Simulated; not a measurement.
**C4H10O2: ranking of conformers from a Python script**

Wanted for C4H10O2: a ranking of conformers.

Computed with an electronic-structure code through its Python package. Level of theory: PBE/cc-pVDZ.

## 1. The structure

The script builds its own geometries from the SMILES CCOCOC.

The script holds or builds the structure itself.

## 2. Script

Input file conformers.py:

```python
# -*- coding: utf-8 -*-
from dataclasses import dataclass

import dft as az
from rdkit import Chem
from rdkit.Chem import AllChem


@dataclass(frozen=True)
class Options:
    basis: str = "cc-pVDZ"
    functional: str = "PBE"


cfg = Options()


def main():
    rd = Chem.AddHs(Chem.MolFromSmiles("CCOCOC"))
    ids = list(AllChem.EmbedMultipleConfs(rd, numConfs=20, randomSeed=681, pruneRmsThresh=0.4))
    field = [energy for _, energy in AllChem.MMFFOptimizeMoleculeConfs(rd)]
    distinct = {round(e, 2): i for i, e in zip(ids, field)}
    chosen = sorted(distinct.items())[:5]
    found = []
    for force_field, index in chosen:
        geometry = az.Crystal.molecule()
        for atom, xyz in zip(rd.GetAtoms(), rd.GetConformer(index).GetPositions()):
            geometry = geometry.atom(atom.GetSymbol(), xyz.round(5).tolist())
        calc = geometry.calculation().basis(gaussian=cfg.basis).functional(cfg.functional)
        found.append(calc.run().report["free_energy_ev"])
    print("conformer   MMFF (kcal/mol)   this level (eV)")
    for (force_field, index), e in zip(chosen, found):
        print(f"{index:9d} {force_field - chosen[0][0]:17.2f} {(e - min(found)):17.3f}")


if __name__ == "__main__":
    main()
```

## 3. The calls as engine input

The package turns the script's settings into the engine's input (first run):

```yaml
crystal:
  periodic: [false, false, false]
  atoms:
    - { symbol: C, position_ang: [-2.35484, 0.48915, 0.31993] }
    - { symbol: C, position_ang: [-1.20115, 0.24698, -0.63351] }
    - { symbol: O, position_ang: [-0.34376, -0.73582, -0.0581] }
    - { symbol: C, position_ang: [0.76453, -1.0287, -0.90125] }
    - { symbol: O, position_ang: [1.67651, 0.05812, -1.01067] }
    - { symbol: C, position_ang: [2.34588, 0.3073, 0.21807] }
    - { symbol: H, position_ang: [-1.9858, 0.83359, 1.2917] }
    - { symbol: H, position_ang: [-3.04279, 1.23812, -0.08218] }
    - { symbol: H, position_ang: [-2.90798, -0.43866, 0.49969] }
    - { symbol: H, position_ang: [-1.58489, -0.11147, -1.59502] }
    - { symbol: H, position_ang: [-0.65208, 1.1815, -0.79095] }
    - { symbol: H, position_ang: [1.28081, -1.90933, -0.50279] }
    - { symbol: H, position_ang: [0.41121, -1.28876, -1.90539] }
    - { symbol: H, position_ang: [3.0452, 1.13378, 0.0648] }
    - { symbol: H, position_ang: [1.63507, 0.59743, 0.99758] }
    - { symbol: H, position_ang: [2.91406, -0.57325, 0.53332] }
basis:
  gaussian:
    orbitals: cc-pVDZ
hamiltonian:
  xc: pbe
```

## 4. Running it

The run is started by

```bash
$ python conformers.py
```

Standard output:

```text
conformer   MMFF (kcal/mol)   this level (eV)
        5              0.00             0.000
       10              1.69             0.034
        9              2.12             0.135
        6              2.17             0.135
        7              3.73             0.188
```

Wall time 13 s (1 thread of Intel Xeon 6975P-C (Granite Rapids), shared host); peak memory 0.31 GiB.

## 5. What changed from run to run

The engine's inputs for some of the other runs:

Run 2, against run 1:

```diff
@@ -4,16 +4,16 @@
-    - { symbol: C, position_ang: [-2.35484, 0.48915, 0.31993] }
-    - { symbol: C, position_ang: [-1.20115, 0.24698, -0.63351] }
-    - { symbol: O, position_ang: [-0.34376, -0.73582, -0.0581] }
-    - { symbol: C, position_ang: [0.76453, -1.0287, -0.90125] }
-    - { symbol: O, position_ang: [1.67651, 0.05812, -1.01067] }
-    - { symbol: C, position_ang: [2.34588, 0.3073, 0.21807] }
-    - { symbol: H, position_ang: [-1.9858, 0.83359, 1.2917] }
-    - { symbol: H, position_ang: [-3.04279, 1.23812, -0.08218] }
-    - { symbol: H, position_ang: [-2.90798, -0.43866, 0.49969] }
-    - { symbol: H, position_ang: [-1.58489, -0.11147, -1.59502] }
-    - { symbol: H, position_ang: [-0.65208, 1.1815, -0.79095] }
-    - { symbol: H, position_ang: [1.28081, -1.90933, -0.50279] }
-    - { symbol: H, position_ang: [0.41121, -1.28876, -1.90539] }
-    - { symbol: H, position_ang: [3.0452, 1.13378, 0.0648] }
-    - { symbol: H, position_ang: [1.63507, 0.59743, 0.99758] }
-    - { symbol: H, position_ang: [2.91406, -0.57325, 0.53332] }
+    - { symbol: C, position_ang: [2.40763, -0.13514, -0.17843] }
+    - { symbol: C, position_ang: [1.03255, -0.56278, -0.66033] }
+    - { symbol: O, position_ang: [0.13769, 0.54565, -0.71453] }
+    - { symbol: C, position_ang: [-0.46919, 0.8399, 0.53823] }
+    - { symbol: O, position_ang: [-1.39213, -0.16244, 0.95026] }
+    - { symbol: C, position_ang: [-2.53323, -0.20611, 0.10432] }
+    - { symbol: H, position_ang: [3.11477, -0.96714, -0.24409] }
+    - { symbol: H, position_ang: [2.37805, 0.20794, 0.85986] }
+    - { symbol: H, position_ang: [2.78483, 0.69784, -0.78064] }
+    - { symbol: H, position_ang: [0.62869, -1.37322, -0.04364] }
+    - { symbol: H, position_ang: [1.12266, -0.9468, -1.6819] }
+    - { symbol: H, position_ang: [0.291, 0.95086, 1.31766] }
+    - { symbol: H, position_ang: [-0.98346, 1.80397, 0.45428] }
+    - { symbol: H, position_ang: [-2.25064, -0.47333, -0.91828] }
+    - { symbol: H, position_ang: [-3.21208, -0.97384, 0.48559] }
+    - { symbol: H, position_ang: [-3.05714, 0.75464, 0.11303] }
```

Run 3, against run 1:

```diff
@@ -4,16 +4,16 @@
-    - { symbol: C, position_ang: [-2.35484, 0.48915, 0.31993] }
-    - { symbol: C, position_ang: [-1.20115, 0.24698, -0.63351] }
-    - { symbol: O, position_ang: [-0.34376, -0.73582, -0.0581] }
-    - { symbol: C, position_ang: [0.76453, -1.0287, -0.90125] }
-    - { symbol: O, position_ang: [1.67651, 0.05812, -1.01067] }
-    - { symbol: C, position_ang: [2.34588, 0.3073, 0.21807] }
-    - { symbol: H, position_ang: [-1.9858, 0.83359, 1.2917] }
-    - { symbol: H, position_ang: [-3.04279, 1.23812, -0.08218] }
-    - { symbol: H, position_ang: [-2.90798, -0.43866, 0.49969] }
-    - { symbol: H, position_ang: [-1.58489, -0.11147, -1.59502] }
-    - { symbol: H, position_ang: [-0.65208, 1.1815, -0.79095] }
-    - { symbol: H, position_ang: [1.28081, -1.90933, -0.50279] }
-    - { symbol: H, position_ang: [0.41121, -1.28876, -1.90539] }
-    - { symbol: H, position_ang: [3.0452, 1.13378, 0.0648] }
-    - { symbol: H, position_ang: [1.63507, 0.59743, 0.99758] }
-    - { symbol: H, position_ang: [2.91406, -0.57325, 0.53332] }
+    - { symbol: C, position_ang: [-2.40887, 0.64756, -0.53667] }
+    - { symbol: C, position_ang: [-1.40966, -0.46055, -0.26956] }
+    - { symbol: O, position_ang: [-0.22114, 0.12198, 0.255] }
+    - { symbol: C, position_ang: [0.77024, -0.8627, 0.51864] }
+    - { symbol: O, position_ang: [1.92577, -0.28798, 1.11895] }
+    - { symbol: C, position_ang: [2.58498, 0.61327, 0.24136] }
+    - { symbol: H, position_ang: [-2.63272, 1.1953, 0.38473] }
+    - { symbol: H, position_ang: [-1.9991, 1.37322, -1.24704] }
+    - { symbol: H, position_ang: [-3.34053, 0.24353, -0.94248] }
+    - { symbol: H, position_ang: [-1.82634, -1.16984, 0.45402] }
+    - { symbol: H, position_ang: [-1.18342, -0.98952, -1.20196] }
+    - { symbol: H, position_ang: [0.37373, -1.59835, 1.22656] }
+    - { symbol: H, position_ang: [1.05167, -1.3833, -0.40476] }
+    - { symbol: H, position_ang: [1.94765, 1.47291, 0.01381] }
+    - { symbol: H, position_ang: [3.48738, 0.9777, 0.73994] }
+    - { symbol: H, position_ang: [2.88036, 0.10677, -0.68271] }
```

Run 5, against run 1:

```diff
@@ -4,16 +4,16 @@
-    - { symbol: C, position_ang: [-2.35484, 0.48915, 0.31993] }
-    - { symbol: C, position_ang: [-1.20115, 0.24698, -0.63351] }
-    - { symbol: O, position_ang: [-0.34376, -0.73582, -0.0581] }
-    - { symbol: C, position_ang: [0.76453, -1.0287, -0.90125] }
-    - { symbol: O, position_ang: [1.67651, 0.05812, -1.01067] }
-    - { symbol: C, position_ang: [2.34588, 0.3073, 0.21807] }
-    - { symbol: H, position_ang: [-1.9858, 0.83359, 1.2917] }
-    - { symbol: H, position_ang: [-3.04279, 1.23812, -0.08218] }
-    - { symbol: H, position_ang: [-2.90798, -0.43866, 0.49969] }
-    - { symbol: H, position_ang: [-1.58489, -0.11147, -1.59502] }
-    - { symbol: H, position_ang: [-0.65208, 1.1815, -0.79095] }
-    - { symbol: H, position_ang: [1.28081, -1.90933, -0.50279] }
-    - { symbol: H, position_ang: [0.41121, -1.28876, -1.90539] }
-    - { symbol: H, position_ang: [3.0452, 1.13378, 0.0648] }
-    - { symbol: H, position_ang: [1.63507, 0.59743, 0.99758] }
-    - { symbol: H, position_ang: [2.91406, -0.57325, 0.53332] }
+    - { symbol: C, position_ang: [-2.37722, -0.70001, 0.18221] }
+    - { symbol: C, position_ang: [-1.22639, -0.07058, 0.94701] }
+    - { symbol: O, position_ang: [0.03406, -0.49163, 0.43512] }
+    - { symbol: C, position_ang: [0.43345, 0.22555, -0.72578] }
+    - { symbol: O, position_ang: [1.69002, -0.23688, -1.21137] }
+    - { symbol: C, position_ang: [2.74034, 0.01879, -0.29032] }
+    - { symbol: H, position_ang: [-2.26274, -1.78802, 0.1398] }
+    - { symbol: H, position_ang: [-2.41409, -0.3402, -0.8502] }
+    - { symbol: H, position_ang: [-3.33228, -0.46303, 0.66007] }
+    - { symbol: H, position_ang: [-1.27288, -0.40365, 1.98914] }
+    - { symbol: H, position_ang: [-1.30022, 1.02284, 0.95103] }
+    - { symbol: H, position_ang: [0.49335, 1.30011, -0.51496] }
+    - { symbol: H, position_ang: [-0.29176, 0.06829, -1.52931] }
+    - { symbol: H, position_ang: [3.67977, -0.31049, -0.74284] }
+    - { symbol: H, position_ang: [2.59122, -0.54183, 0.63725] }
+    - { symbol: H, position_ang: [2.81537, 1.08952, -0.07681] }
```

Lines on the test bed's own set-up are left out of the output.

A comment line of the script is reworded here; the code is as run.

## 6. Run by run

One row for each of the 5 runs:

```csv
run,energy from run 1 (eV),SCF cycles,CPU time (s)
1,0.0000,19,2.5
2,0.0340,18,2.5
3,0.1352,18,2.5
4,0.1351,17,2.3
5,0.1878,19,2.5
```

## 7. Outcome

| quantity | value |
| --- | --- |
| runs compared | 5 |
| lowest | run 1 |
| next above it by | 0.034 eV |

In words: The structures are force-field minima, not relaxed at this level. Of those tried, run 1 is lowest; run 2 lies 0.034 eV above it. The conformers keep their force-field geometries.
